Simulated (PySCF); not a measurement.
# C4H8O: the cost of one run

The runs use PySCF 2.14.0, with density-fitted response routines of our own; the level of theory stands in each step. All values are computed, except where a source is named. Atoms are numbered from 0 throughout.

### Step 1. Starting geometry

13 atoms, charge 0, multiplicity 1; geometry from: MMFF94s.

Bonds of the start (Å): C0–C1 1.52, C1–C2 1.52, C1–C3 1.52, C3–O4 1.23, C0–H5 1.10, C0–H6 1.09, C0–H7 1.10, C1–H8 1.10, C2–H9 1.10, C2–H10 1.10, C2–H11 1.09, C3–H12 1.10.

### Step 2. Relaxing the molecule at PBE0-D3(BJ)/def2-SVP

The job: settings as JSON, then the geometry in Å.

```
{"job": {"xc": "PBE0", "basis": "def2-SVP", "d3": "d3bj", "grid": 1, "kind": "geom"}, "charge": 0, "multiplicity": 1}
C      0.511067     1.306083    -0.129239
C      0.179691    -0.098078     0.361388
C     -1.314745    -0.377773     0.253918
C      0.939167    -1.158079    -0.412908
O      1.784548    -0.923769    -1.270535
H      0.243257     1.434086    -1.183964
H     -0.027782     2.060405     0.453480
H      1.583183     1.509712    -0.033772
H      0.486713    -0.191767     1.409561
H     -1.654056    -0.328795    -0.786848
H     -1.553548    -1.378807     0.629600
H     -1.891555     0.347624     0.836934
H      0.714060    -2.200842    -0.127615
```

Launch:

```bash
$ OMP_NUM_THREADS=1 python probes_run.py task.json out
```

This one command runs all jobs of the session in turn.

**Question.** How long does this first job take on 1 thread of Intel Xeon Platinum 8488C, shared host, and how much memory does it need?

About 35 s, with a peak of 0.46 GiB.
